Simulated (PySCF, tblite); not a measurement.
# C₂H₄S: Lewis adducts, NMR shifts, part 2 of 3

tblite 0.8.0 and PySCF 2.14.0. Atoms count from 0. The steps go on from the part before.

## (14) Optimising the geometry with GFN2-xTB

This step treats C2H5OS−, `C[C@@H](O)[S-]`.

The job: settings as JSON, then the geometry in Å.

```
{"job": {"kind": "relax", "xc": "GFN2-xTB", "basis": "xTB"}, "charge": -1, "multiplicity": 1}
C     -0.643500    -0.058000     0.116900
C      0.772300     0.139500    -0.200500
S      1.958200    -1.000300    -0.048800
H     -0.981300     0.695400     0.863300
H     -1.259500     0.165200    -0.769100
H     -0.894000    -1.070400     0.461700
H      1.061100     1.148100    -0.532000
O      1.142000     0.241000     1.241500
H      1.369400     0.292000     2.170100
```

The log of the run:

```text
step      E/eV     max force
  0    -385.24616    8.339
  1    -386.56235    4.368
  2    -387.78086    3.477
  3    -388.49274    3.749
  4    -388.96125    2.664
  5    -389.36735    2.187
  6    -389.74404    2.552
  7    -389.89061    1.372
  8    -390.01698    1.032
  9    -390.13722    1.159
 10    -390.19440    0.987
 11    -390.25199    0.533
 12    -390.27621    0.689
 13    -390.30075    0.598
 14    -390.31750    0.335
 15    -390.32458    0.190
 16    -390.32833    0.173
 17    -390.33134    0.167
 18    -390.33387    0.146
 19    -390.33595    0.157
 20    -390.33758    0.143
 21    -390.33907    0.133
 22    -390.34079    0.150
 23    -390.34287    0.152
 24    -390.34514    0.172
 25    -390.34742    0.157
 26    -390.34954    0.149
 27    -390.35167    0.164
 28    -390.35438    0.146
 29    -390.35807    0.173
 30    -390.36267    0.248
 31    -390.36766    0.276
 32    -390.37281    0.293
 33    -390.34830    1.283
 34    -390.37846    0.162
 35    -390.37983    0.099
 36    -390.38153    0.131
 37    -390.38196    0.118
 38    -390.38306    0.053
 39    -390.38335    0.043
 40    -390.38354    0.041
 41    -390.38371    0.041
 42    -390.38393    0.038
 43    -390.38410    0.029
 44    -390.38419    0.033
 45    -390.38427    0.038
 46    -390.38437    0.037
 47    -390.38457    0.046
 48    -390.38491    0.056
 49    -390.38533    0.049
 50    -390.38568    0.051
 51    -390.38596    0.052
 52    -390.38624    0.049
 53    -390.38661    0.058
 54    -390.38696    0.044
 55    -390.38719    0.033
 56    -390.38729    0.013
 57    -390.38730    0.036
 58    -390.38732    0.005
```

The steps of the relaxation: (not every step is listed)

```tsv
step	energy from step 0 (eV)	largest force (eV/Å)
0	0.0000	8.3392
1	-1.3162	4.3676
2	-2.5347	3.4771
3	-3.2466	3.7489
4	-3.7151	2.6641
5	-4.1212	2.1873
6	-4.4979	2.5519
7	-4.6445	1.3719
8	-4.7708	1.0316
12	-5.0301	0.6888
16	-5.0822	0.1732
20	-5.0914	0.1426
24	-5.0990	0.1722
28	-5.1082	0.1462
32	-5.1267	0.2935
36	-5.1354	0.1308
40	-5.1374	0.0413
44	-5.1380	0.0329
48	-5.1388	0.0562
52	-5.1401	0.0491
53	-5.1405	0.0576
54	-5.1408	0.0440
55	-5.1410	0.0326
56	-5.1411	0.0126
57	-5.1411	0.0359
58	-5.1412	0.0054
```

Distances of close pairs at the start and the end, largest changes first:

```tsv
bond	before (Å)	after (Å)	change (Å)
C1–S2	1.652	1.790	+0.138
C0–C1	1.464	1.531	+0.067
C1–O7	1.492	1.432	-0.060
C0–H3	1.113	1.093	-0.020
C0–H4	1.102	1.088	-0.014
O7–H8	0.957	0.968	+0.010
C0–H5	1.098	1.089	-0.009
C1–H6	1.100	1.106	+0.005
```

The next job starts from the end point, and lists it.

## (15) Infrared spectrum with GFN2-xTB

The job: settings as JSON, then the geometry in Å.

```
{"job": {"kind": "ir", "xc": "GFN2-xTB", "basis": "xTB"}, "charge": -1, "multiplicity": 1}
C     -0.699624    -0.033134     0.122681
C      0.794770     0.289543     0.212717
S      1.797296    -1.080506    -0.354333
H     -1.297272     0.799208     0.502027
H     -0.967109    -0.230245    -0.913690
H     -0.910340    -0.923676     0.713333
H      1.002884     1.183715    -0.403499
O      1.122977     0.639430     1.561664
H      1.681185    -0.091778     1.862159
```

The log of the run:

```text
mode    cm-1     km/mol
  1     193.0      0.63
  2     209.7     84.03
  3     296.8     21.50
  4     348.2     19.23
  5     457.2     11.87
  6     682.8      8.52
  7     884.2     28.40
  8     992.3     52.65
  9    1044.1     55.64
 10    1075.0     61.69
 11    1164.0     23.53
 12    1271.4    153.26
 13    1314.0     64.12
 14    1377.3      1.93
 15    1490.8      0.50
 16    1497.8      0.33
 17    2769.8    128.72
 18    2945.8    125.63
 19    3009.0     49.30
 20    3016.2     38.60
 21    3460.2     22.32
ZPE 176.446  H(298)-E 192.918  G(298)-E 102.238 kJ/mol  S 304.14 J/(mol K)
```

Which atoms move in the most intense modes:

```tsv
cm⁻¹	km/mol	atoms
210	84.0	H8 84 %
992	52.6	H3 29 %, H6 16 %, C1 16 %, C0 15 %
1044	55.6	C1 47 %, C0 20 %, H5 17 %
1075	61.7	C1 31 %, H4 24 %, C0 15 %, H3 11 %
1271	153.3	H6 34 %, H8 30 %, C1 21 %
1314	64.1	H6 77 %
2770	128.7	H6 93 %
2946	125.6	H3 93 %
```

## (16) Geometry optimisation at PBE0-D3(BJ)/ma-def2-SVP

This step treats C₂H₅OS−, `C[C@@H](O)[S-]`.

Settings changed since step 15:

```diff
@@ -1,2 +1,2 @@
-{"job": {"kind": "ir", "xc": "GFN2-xTB", "basis": "xTB"}, "charge": -1, "multiplicity": 1}
+{"job": {"xc": "PBE0", "basis": "ma-def2-SVP", "d3": "d3bj", "grid": 1, "kind": "geom"}, "charge": -1, "multiplicity": 1}
 C     -0.699624    -0.033134     0.122681
```

The log of the run:

```text
step   0  E = -552.13842422  max force = 0.011797
step   1  E = -552.13935443  max force = 0.003399
step   2  E = -552.13941881  max force = 0.002491
step   3  E = -552.13952766  max force = 0.000599
step   4  E = -552.13952247  max force = 0.000356
step   5  E = -552.13951731  max force = 0.000566
step   6  E = -552.13952652  max force = 0.000249
optimisation converged
```

It took 16 s on 1 thread of Arm Neoverse V2, shared host; peak memory 0.41 GiB.

Step by step:

```tsv
step	energy from step 0 (eV)	largest force component (eV/Å)
0	0.0000	0.6066
1	-0.0253	0.1748
2	-0.0271	0.1281
3	-0.0300	0.0308
4	-0.0299	0.0183
5	-0.0297	0.0291
6	-0.0300	0.0128
```

Close pairs (by a distance rule), those that changed most:

```tsv
bond	before (Å)	after (Å)	change (Å)
C1–S2	1.790	1.811	+0.021
C0–H3	1.093	1.107	+0.014
C0–H5	1.089	1.102	+0.013
C0–H4	1.088	1.101	+0.013
C0–C1	1.531	1.521	-0.011
C1–O7	1.432	1.436	+0.005
C1–H6	1.106	1.110	+0.004
O7–H8	0.968	0.968	-0.000
```

The next job starts from the end point, and lists it.

```tsv
at the end point	value
point group (found at 0.08 Å tolerance)	C1
rotational constants (GHz, main isotopes)	8.938, 4.680, 3.331
```

## (17) Harmonic vibrations (C2H5OS−): PBE0-D3(BJ)/ma-def2-SVP

The job: settings as JSON, then the geometry in Å.

```
{"job": {"xc": "PBE0", "basis": "ma-def2-SVP", "d3": "d3bj", "grid": 2, "kind": "hessian"}, "charge": -1, "multiplicity": 1}
C     -0.726540    -0.057473     0.226039
C      0.760932     0.253752     0.166112
S      1.774741    -1.137465    -0.396524
H     -1.290201     0.794967     0.650838
H     -1.111679    -0.272807    -0.782619
H     -0.893518    -0.946345     0.855576
H      0.908066     1.109380    -0.525320
O      1.178854     0.694842     1.467534
H      1.927862     0.108186     1.644297
```

The log of the run:

```text
coarse grid: 7984 points
cycle   1  E = -551.9604170879  dE =  2.099e-01  |g| = 6.554e-01  |ddm| = 3.078e+00
cycle   2  E = -551.8804762864  dE =  7.994e-02  |g| = 9.279e-01  |ddm| = 6.316e+00
cycle   3  E = -552.0749909098  dE = -1.945e-01  |g| = 8.559e-02  |ddm| = 4.746e+00
cycle   4  E = -552.0764240407  dE = -1.433e-03  |g| = 3.647e-02  |ddm| = 3.056e-01
cycle   5  E = -552.0767538517  dE = -3.298e-04  |g| = 6.255e-03  |ddm| = 7.929e-02
cycle   6  E = -552.0767628629  dE = -9.011e-06  |g| = 2.538e-03  |ddm| = 2.449e-02
final grid: 72232 points
cycle   7  E = -552.1395247038  dE = -1.715e-05  |g| = 7.436e-03  |ddm| = 4.873e-02
cycle   8  E = -552.1395125377  dE =  1.217e-05  |g| = 1.098e-02  |ddm| = 1.875e-02
cycle   9  E = -552.1395357054  dE = -2.317e-05  |g| = 7.073e-04  |ddm| = 1.150e-02
cycle  10  E = -552.1395358308  dE = -1.253e-07  |g| = 1.653e-04  |ddm| = 2.733e-03
cycle  11  E = -552.1395358388  dE = -7.988e-09  |g| = 5.525e-05  |ddm| = 5.158e-04
cycle  12  E = -552.1395358396  dE = -8.540e-10  |g| = 2.191e-05  |ddm| = 2.162e-04
cycle  13  E = -552.1395358398  dE = -1.298e-10  |g| = 3.772e-06  |ddm| = 8.669e-05
cycle  14  E = -552.1395358398  dE = -3.183e-12  |g| = 7.553e-07  |ddm| = 1.811e-05
converged SCF energy = -552.1395358398

mode    cm-1
  1     268.8
  2     282.6
  3     335.8
  4     387.3
  5     479.5
  6     689.3
  7     892.1
  8     985.8
  9    1076.5
 10    1095.0
 11    1196.4
 12    1334.3
 13    1337.8
 14    1368.7
 15    1442.4
 16    1449.1
 17    2972.4
 18    3010.7
 19    3110.8
 20    3148.0
 21    3779.9
ZPE 183.286  H(298)-E 198.882  G(298)-E 110.138 kJ/mol  S 297.65 J/(mol K)
```

Run time: 87 s. Hardware: 1 thread of Arm Neoverse V2, shared host; peak memory 1.4 GiB.

Zero-point energy 183.29 kJ/mol (xTB gave 176.45).

## (18) Single point (C₂H₅OS−): wB97X-D3(BJ)/ma-def2-TZVP

Geometry: PBE0-D3(BJ)/ma-def2-SVP.

Settings changed since step 17:

```diff
@@ -1,2 +1,2 @@
-{"job": {"xc": "PBE0", "basis": "ma-def2-SVP", "d3": "d3bj", "grid": 2, "kind": "hessian"}, "charge": -1, "multiplicity": 1}
+{"job": {"kind": "sp", "xc": "wB97X", "basis": "ma-def2-TZVP", "d3": "d3bj", "grid": 2}, "charge": -1, "multiplicity": 1}
 C     -0.726540    -0.057473     0.226039
```

The log of the run:

```text
coarse grid: 7984 points
cycle   1  E = -552.6914663369  dE =  2.774e-01  |g| = 7.096e-01  |ddm| = 2.049e+00
cycle   2  E = -552.7308775264  dE = -3.941e-02  |g| = 7.217e-01  |ddm| = 1.373e+00
cycle   3  E = -552.8188003837  dE = -8.792e-02  |g| = 7.261e-02  |ddm| = 4.988e-01
cycle   4  E = -552.8200454680  dE = -1.245e-03  |g| = 3.553e-02  |ddm| = 1.446e-01
cycle   5  E = -552.8203219184  dE = -2.765e-04  |g| = 7.584e-03  |ddm| = 4.975e-02
cycle   6  E = -552.8203480567  dE = -2.614e-05  |g| = 3.067e-03  |ddm| = 2.486e-02
cycle   7  E = -552.8203519247  dE = -3.868e-06  |g| = 1.158e-03  |ddm| = 7.143e-03
final grid: 72232 points
cycle   8  E = -552.8201202661  dE = -3.601e-05  |g| = 4.655e-03  |ddm| = 2.803e-02
cycle   9  E = -552.8201209001  dE = -6.340e-07  |g| = 4.560e-03  |ddm| = 5.922e-03
cycle  10  E = -552.8201246204  dE = -3.720e-06  |g| = 4.049e-04  |ddm| = 2.536e-03
cycle  11  E = -552.8201246666  dE = -4.629e-08  |g| = 2.517e-04  |ddm| = 1.332e-03
cycle  12  E = -552.8201246839  dE = -1.729e-08  |g| = 5.362e-05  |ddm| = 5.629e-04
cycle  13  E = -552.8201246860  dE = -2.095e-09  |g| = 2.581e-05  |ddm| = 4.437e-04
converged SCF energy = -552.8201246860
```

Wall time 5.5 s (1 thread of Arm Neoverse V2, shared host); peak memory 0.72 GiB.

## (19) Single point (C2H5OS−): wB97X-D3(BJ)/ma-def2-TZVP in dichloromethane

Geometry: PBE0-D3(BJ)/ma-def2-SVP.

Settings changed since step 18:

```diff
@@ -1,2 +1,2 @@
-{"job": {"kind": "sp", "xc": "wB97X", "basis": "ma-def2-TZVP", "d3": "d3bj", "grid": 2}, "charge": -1, "multiplicity": 1}
+{"job": {"kind": "sp", "xc": "wB97X", "basis": "ma-def2-TZVP", "d3": "d3bj", "grid": 2, "solvent": "dichloromethane"}, "charge": -1, "multiplicity": 1}
 C     -0.726540    -0.057473     0.226039
```

The log of the run:

```text
final grid: 72232 points
cycle   1  E = -552.9072955717  dE = -2.595e-03  |g| = 2.523e-02  |ddm| = 3.726e-01
cycle   2  E = -552.9075827885  dE = -2.872e-04  |g| = 1.371e-02  |ddm| = 1.381e-01
cycle   3  E = -552.9076360421  dE = -5.325e-05  |g| = 3.841e-03  |ddm| = 3.980e-02
cycle   4  E = -552.9076474842  dE = -1.144e-05  |g| = 1.355e-03  |ddm| = 3.891e-02
cycle   5  E = -552.9076482591  dE = -7.749e-07  |g| = 7.077e-04  |ddm| = 9.071e-03
cycle   6  E = -552.9076484188  dE = -1.596e-07  |g| = 1.443e-04  |ddm| = 3.239e-03
cycle   7  E = -552.9076484473  dE = -2.857e-08  |g| = 3.633e-05  |ddm| = 2.148e-03
cycle   8  E = -552.9076484489  dE = -1.548e-09  |g| = 1.670e-05  |ddm| = 4.291e-04
converged SCF energy = -552.9076484489
```

Wall time 5.5 s (1 thread of Arm Neoverse V2, shared host); peak memory 0.77 GiB.

## (20) Lewis adducts: wB97X-D3(BJ)/ma-def2-TZVP

This step combines the energies above: geometries from PBE0-D3(BJ)/ma-def2-SVP, zero-point and thermal terms from PBE0-D3(BJ)/ma-def2-SVP.

The job: settings as JSON, then the geometry in Å.

```
{"job": {"kind": "la", "atoms": [1], "partners": ["H-", "OH-"], "geom": {"xc": "PBE0", "basis": "ma-def2-SVP", "d3": "d3bj", "grid": 1}, "hess": 1, "level": {"xc": "wB97X", "basis": "ma-def2-TZVP", "d3": "d3bj", "solvents": ["dichloromethane"]}}, "charge": 0, "multiplicity": 1}
C     -0.659746    -0.051860     0.122170
C      0.783003     0.130800    -0.177437
S      1.940790    -0.992705    -0.051996
H     -0.978807     0.680777     0.883902
H     -1.256272     0.169079    -0.780455
H     -0.882963    -1.068663     0.470457
H      1.060645     1.142272    -0.520970
```

Output (the driver's rows laid out field by field):

```text
Lewis adducts, wB97X-D3(BJ)/ma-def2-TZVP // PBE0-D3(BJ)/ma-def2-SVP

row 1
  formula                 C2H5S
  charge                  -1
  multiplicity            1
  smiles                  CC[S-]
  kept                    yes
  pieces                  1
  point_group             Cs
  partner                 H-
  start_atom              1
  bound_to                1 C 1.108
  nearest                 1 C 1.108
  parent_bonds_kept       yes
  electronic              318.62
  enthalpy                295.29
  free_energy             263.16
  solution                dichloromethane 233.75
  partner_charge          0.095

row 2
  formula                 C2H5OS
  charge                  -1
  multiplicity            1
  smiles                  C[C@@H](O)[S-]
  kept                    yes
  pieces                  1
  point_group             C1
  partner                 OH-
  start_atom              1
  bound_to                1 C 1.436
  nearest                 1 C 1.436
  parent_bonds_kept       yes
  electronic              259.59
  enthalpy                246.18
  free_energy             202.16
  solution                dichloromethane 144.67
  partner_charge          -0.297
```

It took 3.5 min on 1 thread of Arm Neoverse V2, shared host.

Some single points behind these values are not shown above.

Energy given off on binding (kJ/mol, gas phase, 298 K for the thermal columns):

```tsv
partner	nearest atom	electronic	enthalpy	free energy
H-	C1, 1.11 Å	318.6	295.3	263.2
OH-	C1, 1.44 Å	259.6	246.2	202.2
```

Enthalpies in a continuum (kJ/mol, same sign): dichloromethane: H- 233.8, OH- 144.7.

## (21) NMR shifts: GIAO PBE0/pcSseg-1

The job: settings as JSON, then the geometry in Å.

```
{"job": {"kind": "nmr", "xc": "PBE0", "basis": "pcSseg-1", "pop": false}, "charge": 0, "multiplicity": 1}
C     -0.659746    -0.051860     0.122170
C      0.783003     0.130800    -0.177437
S      1.940790    -0.992705    -0.051996
H     -0.978807     0.680777     0.883902
H     -1.256272     0.169079    -0.780455
H     -0.882963    -1.068663     0.470457
H      1.060645     1.142272    -0.520970
```

Level: GIAO PBE0/pcSseg-1 NMR shielding, non-relativistic, gas phase.

The log of the run:

```text
coarse grid: 6280 points
cycle   1  E = -476.4732281109  dE =  1.787e-01  |g| = 2.761e-01  |ddm| = 2.343e+00
cycle   2  E = -476.4384207831  dE =  3.481e-02  |g| = 4.644e-01  |ddm| = 8.291e-01
cycle   3  E = -476.4964317560  dE = -5.801e-02  |g| = 9.224e-02  |ddm| = 5.347e-01
cycle   4  E = -476.4985245030  dE = -2.093e-03  |g| = 2.565e-02  |ddm| = 9.331e-02
cycle   5  E = -476.4987087116  dE = -1.842e-04  |g| = 4.154e-03  |ddm| = 3.378e-02
cycle   6  E = -476.4987135563  dE = -4.845e-06  |g| = 1.449e-03  |ddm| = 6.520e-03
final grid: 55656 points
cycle   7  E = -476.5189393362  dE = -1.143e-06  |g| = 9.088e-03  |ddm| = 1.700e-02
cycle   8  E = -476.5188768879  dE =  6.245e-05  |g| = 1.731e-02  |ddm| = 2.456e-02
cycle   9  E = -476.5189603588  dE = -8.347e-05  |g| = 1.756e-03  |ddm| = 1.810e-02
cycle  10  E = -476.5189611668  dE = -8.080e-07  |g| = 1.399e-04  |ddm| = 1.492e-03
cycle  11  E = -476.5189611719  dE = -5.045e-09  |g| = 3.357e-05  |ddm| = 2.046e-04
cycle  12  E = -476.5189611722  dE = -2.993e-10  |g| = 8.928e-06  |ddm| = 4.427e-05
converged SCF energy = -476.5189611722

GIAO shielding tensors (ppm)
atom      isotropic    diamagn.    paramagn.     s11        s22        s33       span
  0 C      140.907     249.659    -108.752    108.927    135.215    178.579     69.652
  1 C      -80.394     256.046    -336.441   -252.984   -136.706    148.507    401.492
  2 S     -601.197    1055.930   -1657.126  -2013.481   -463.090    672.980   2686.461
  3 H       28.272      29.068      -0.796     25.945     27.092     31.779      5.834
  4 H       28.301      29.036      -0.734     25.988     27.061     31.856      5.868
  5 H       28.450      29.483      -1.034     26.192     28.169     30.988      4.796
  6 H       20.062      29.321      -9.259     15.746     19.897     24.544      8.798
```

It took 2.1 s on 1 thread of Arm Neoverse V2, shared host.

No reference compound was run at this level, so shieldings alone are listed. Atoms listed in one row are averaged.

```tsv
atoms	environment	σ (ppm)
C1	thiocarbonyl carbon	-80.4
C0	methyl carbon	140.9
H6	hydrogen on a thiocarbonyl carbon	20.06
H3, H4, H5	hydrogen on a methyl carbon	28.34
S2	thione sulfur	-601
```

## (22) NMR shifts (C2H5S−): GIAO PBE0/pcSseg-1

The job: settings as JSON, then the geometry in Å.

```
{"job": {"kind": "nmr", "xc": "PBE0", "basis": "pcSseg-1", "pop": false}, "charge": -1, "multiplicity": 1}
C     -0.658390    -0.049255     0.079267
C      0.753418     0.042358    -0.487260
S      2.014633    -0.776375     0.542449
H     -0.697715     0.408046     1.082056
H     -1.406355     0.456070    -0.567704
H     -0.954381    -1.105057     0.197200
H      1.006642     1.112796    -0.621112
H      0.749698    -0.395402    -1.505221
```

Method: GIAO PBE0/pcSseg-1 NMR shielding, non-relativistic, gas phase.

The log of the run:

```text
coarse grid: 6896 points
cycle   1  E = -477.0620123923  dE =  5.653e-03  |g| = 4.618e-01  |ddm| = 2.353e+00
cycle   2  E = -477.0621198692  dE = -1.075e-04  |g| = 5.141e-01  |ddm| = 2.227e+00
cycle   3  E = -477.1412069518  dE = -7.909e-02  |g| = 2.457e-02  |ddm| = 1.306e+00
cycle   4  E = -477.1413010779  dE = -9.413e-05  |g| = 1.073e-02  |ddm| = 3.894e-02
cycle   5  E = -477.1413259637  dE = -2.489e-05  |g| = 4.551e-03  |ddm| = 1.723e-02
cycle   6  E = -477.1413313210  dE = -5.357e-06  |g| = 7.076e-04  |ddm| = 5.584e-03
final grid: 61024 points
cycle   7  E = -477.1617028644  dE = -9.020e-06  |g| = 7.293e-03  |ddm| = 1.681e-02
cycle   8  E = -477.1616893956  dE =  1.347e-05  |g| = 1.016e-02  |ddm| = 1.785e-02
cycle   9  E = -477.1617163426  dE = -2.695e-05  |g| = 5.278e-04  |ddm| = 1.155e-02
cycle  10  E = -477.1617164139  dE = -7.131e-08  |g| = 1.217e-04  |ddm| = 6.898e-04
cycle  11  E = -477.1617164173  dE = -3.445e-09  |g| = 2.847e-05  |ddm| = 1.291e-04
cycle  12  E = -477.1617164176  dE = -2.198e-10  |g| = 4.657e-06  |ddm| = 5.016e-05
converged SCF energy = -477.1617164176

GIAO shielding tensors (ppm)
atom      isotropic    diamagn.    paramagn.     s11        s22        s33       span
  0 C      155.924     247.477     -91.553    135.543    146.391    185.839     50.296
  1 C      151.055     242.335     -91.280    137.097    147.815    168.252     31.155
  2 S      595.448    1056.539    -461.092    363.059    505.619    917.665    554.606
  3 H       30.584      30.299       0.285     28.060     28.809     34.883      6.823
  4 H       29.998      30.623      -0.625     25.033     27.290     37.672     12.639
  5 H       30.585      30.248       0.336     28.056     28.818     34.881      6.825
  6 H       28.737      29.730      -0.992     21.835     28.337     36.040     14.206
  7 H       28.736      29.656      -0.921     21.828     28.336     36.043     14.214
```

Wall time 2.5 s (1 thread of Arm Neoverse V2, shared host); peak memory 0.41 GiB.

No reference compound was run at this level, so shieldings alone are listed. Atoms listed in one row are averaged.

```tsv
atoms	environment	σ (ppm)
C1	sp3 CH2 bonded to S	151.1
C0	methyl carbon	155.9
H6, H7	hydrogen on an sp3 CH2 bonded to S	28.74
H3, H4, H5	hydrogen on a methyl carbon	30.39
S2	sulfur bonded to C	595
```

## (23) NMR shifts (C₂H₅OS−): GIAO PBE0/pcSseg-1

The job: settings as JSON, then the geometry in Å.

```
{"job": {"kind": "nmr", "xc": "PBE0", "basis": "pcSseg-1", "pop": false}, "charge": -1, "multiplicity": 1}
C     -0.726540    -0.057473     0.226039
C      0.760932     0.253752     0.166112
S      1.774741    -1.137465    -0.396524
H     -1.290201     0.794967     0.650838
H     -1.111679    -0.272807    -0.782619
H     -0.893518    -0.946345     0.855576
H      0.908066     1.109380    -0.525320
O      1.178854     0.694842     1.467534
H      1.927862     0.108186     1.644297
```

Method: GIAO PBE0/pcSseg-1 NMR shielding, non-relativistic, gas phase.

The log of the run:

```text
coarse grid: 7984 points
cycle   1  E = -552.1604474997  dE =  2.486e-01  |g| = 7.041e-01  |ddm| = 2.549e+00
cycle   2  E = -552.1247086595  dE =  3.574e-02  |g| = 8.943e-01  |ddm| = 1.832e+00
cycle   3  E = -552.2765428204  dE = -1.518e-01  |g| = 9.951e-02  |ddm| = 9.223e-01
cycle   4  E = -552.2788235884  dE = -2.281e-03  |g| = 3.430e-02  |ddm| = 1.561e-01
cycle   5  E = -552.2790430870  dE = -2.195e-04  |g| = 3.574e-03  |ddm| = 3.322e-02
cycle   6  E = -552.2790448259  dE = -1.739e-06  |g| = 2.379e-03  |ddm| = 5.623e-03
final grid: 72232 points
cycle   7  E = -552.3154379577  dE = -1.574e-05  |g| = 9.648e-03  |ddm| = 1.952e-02
cycle   8  E = -552.3154213957  dE =  1.656e-05  |g| = 1.335e-02  |ddm| = 1.666e-02
cycle   9  E = -552.3154564276  dE = -3.503e-05  |g| = 9.721e-04  |ddm| = 9.968e-03
cycle  10  E = -552.3154566301  dE = -2.025e-07  |g| = 1.507e-04  |ddm| = 9.559e-04
cycle  11  E = -552.3154566352  dE = -5.149e-09  |g| = 4.418e-05  |ddm| = 1.951e-04
cycle  12  E = -552.3154566357  dE = -4.670e-10  |g| = 1.230e-05  |ddm| = 5.808e-05
converged SCF energy = -552.3154566357

GIAO shielding tensors (ppm)
atom      isotropic    diamagn.    paramagn.     s11        s22        s33       span
  0 C      147.700     247.840    -100.140    127.791    133.921    181.389     53.599
  1 C      104.810     240.252    -135.442     73.124    100.733    140.573     67.449
  2 S      496.943    1057.909    -560.965    157.270    406.759    926.801    769.531
  3 H       29.971      30.437      -0.466     26.013     27.427     36.472     10.460
  4 H       30.466      30.592      -0.126     26.548     29.049     35.802      9.254
  5 H       30.284      30.192       0.092     28.279     29.555     33.019      4.740
  6 H       25.890      29.831      -3.941     22.149     24.445     31.076      8.926
  7 O      194.921     391.194    -196.273     32.435    252.032    300.296    267.861
  8 H       30.992      33.431      -2.439     22.939     31.567     38.470     15.531
```

Wall time 4.1 s (1 thread of Arm Neoverse V2, shared host); peak memory 0.49 GiB.

No reference compound was run at this level, so shieldings alone are listed. Atoms listed in one row are averaged.

```tsv
atoms	environment	σ (ppm)
C1	carbon bonded to C, O, S, H	104.8
C0	carbon bonded to C, 3 H	147.7
H6	hydrogen on a carbon bonded to C, O, S	25.89
H3, H4, H5	hydrogen on a carbon bonded to C	30.24
H8	hydrogen on an oxygen bonded to C	30.99
S2	sulfur bonded to C	497
O7	oxygen bonded to C, H	194.9
```

(Part 2 of 3 ends here.)
